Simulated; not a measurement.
**Si (Cmcm, No. 63, 12 atoms in the cell; start mp-1095269; another form than the element's usual one): equilibrium volume per atom by level of theory**

No measured value is used here.

```
level (code)           value (Å³/atom)
---------------------  ---------------
LDA                     21.17
PBE                     22.00
PBE-D4                  21.43
r²SCAN                    ___
r²SCAN-D4                 ___
r²SCAN+rVV10            21.58
```

Problem. What belongs in the gaps?

Solution. 
- r²SCAN, value (Å³/atom): 21.70
- r²SCAN-D4, value (Å³/atom): 21.51

LDA, PBE, PBE-D4, r²SCAN, r²SCAN-D4, r²SCAN+rVV10: the relaxation could not lower the start's symmetry, so the cell can be a saddle point above a distorted one. The program's density-functional and Hartree–Fock values are scalar-relativistic unless marked +SOC, with PAW data made under PBE.

A start named mp-… is a Materials Project structure, which need not be a measured phase.
